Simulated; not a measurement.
**Molecular dynamics of BH4NO**

Input file:

```yaml
crystal:
  periodic: [false, false, false]
  atoms:
    - { symbol: B, position_ang: [0.033754, -0.037035, -0.120324] }
    - { symbol: H, position_ang: [-0.127699, 0.537122, 0.949343] }
    - { symbol: "N", position_ang: [1.296967, 0.019469, -0.750906] }
    - { symbol: H, position_ang: [1.489727, -0.436783, -1.643324] }
    - { symbol: H, position_ang: [2.088769, 0.521665, -0.356632] }
    - { symbol: O, position_ang: [-0.987019, -0.743104, -0.735651] }
    - { symbol: H, position_ang: [-1.801498, -0.708034, -0.209006] }
basis:
  gaussian: { orbitals: def2-SVP }
hamiltonian:
  xc: revpbe
  dispersion: d4
md:
  timestep: 0.5
  n_steps: 166
  ensemble: nvt_nose_hoover
  temperature: 2000.0
  initial_velocities: maxwell_boltzmann
  seed: 24533
  nose_hoover: { tau: 100.0, chain_length: 3 }
```

Command:

```bash
$ dft run input.yaml --threads 1 --pin off --max-ram 2048MiB --backend cpu --events-out ev --progress --plain --runs-dir out
```

It starts from a relaxed structure.

Output, in part (step lines, the closing report, with atoms numbered from 0):

```
md step     0: t =     0.00 fs  T =  2000.0 K  F+E_penalty+E_count = -4276.65922004 eV  E_kin = 1.292600 eV  conserved = -4275.36662005 eV  (26 SCF iters)
[... lines left out ...]
Total energy: -4275.76805462 eV, -157.1315777878 hartree
Atom 0 at     0.051515    -0.054772    -0.164533 Å, force    -2.311349     1.649062     2.194142 eV/Å
Atom 1 at    -0.268077     0.723296     0.755490 Å, force     0.536780    -0.321624     0.217695 eV/Å
Atom 2 at     1.226960    -0.007426    -0.740725 Å, force     4.316923    -0.238118    -2.533329 eV/Å
Atom 3 at     1.497352    -0.397034    -1.667001 Å, force    -0.056250     0.238017     1.022772 eV/Å
Atom 4 at     1.893472     0.440074    -0.159207 Å, force     1.685075     0.649646     0.035787 eV/Å
Atom 5 at    -0.928929    -0.742751    -0.717241 Å, force    -3.661513    -0.787005     0.085278 eV/Å
Atom 6 at    -1.613107    -0.294025    -0.148475 Å, force    -0.509666    -1.189978    -1.022344 eV/Å
Dipole moment:     0.204668     0.125938     0.004602 e Å
```

The steps, from the saved trajectory:

```tsv
time (fs)	T (K)	potential energy less start (eV)	conserved less start (meV/atom)
0	2000	0.000	0.00
2.5	1415	0.382	0.58
5	822	0.764	0.35
7.5	245	1.141	0.85
10	635	0.886	0.39
12.5	1111	0.581	0.43
15	1505	0.327	0.23
17.5	1387	0.409	0.41
20	955	0.693	0.60
22.5	695	0.862	0.47
25	472	1.010	0.60
27.5	512	0.984	0.30
30	352	1.093	0.78
32.5	684	0.879	0.39
35	967	0.703	0.78
37.5	1562	0.323	0.17
40	1567	0.334	0.60
42.5	1613	0.313	0.17
45	980	0.735	0.65
47.5	565	1.010	0.56
50	539	1.030	0.59
52.5	1017	0.729	0.52
55	1603	0.360	0.24
57.5	1584	0.392	0.62
60	1436	0.500	0.29
62.5	773	0.945	0.82
65	551	1.092	0.32
67.5	205	1.323	0.87
70	552	1.101	0.46
72.5	906	0.884	0.79
75	1691	0.392	0.30
77.5	1969	0.239	0.50
80	1843	0.347	0.34
82.5	1113	0.842	0.62
```

The run went to its last step. The conserved energy stayed within 0.9 meV per atom of its start (net change 0.45 meV per atom), so the integration is sound. The mean temperature of the second half is 44 % below the set value. A run of 0.083 ps of so small a system gives no equilibrium averages.

The same pairs are bonded in the first frame and the last. Pairs count as bonded within 1.25 times the sum of covalent radii (0.12 Å more for H–H).

Last frame:

```xyz
7
Properties=species:S:1:pos:R:3
B 0.051 -0.055 -0.165
H -0.268 0.723 0.755
N 1.227 -0.007 -0.741
H 1.497 -0.397 -1.667
H 1.893 0.440 -0.159
O -0.929 -0.743 -0.717
H -1.613 -0.294 -0.148
```

The run took 4.9 min on 1 thread of Arm Neoverse N1, on a shared host, peak memory 0.099 GiB.
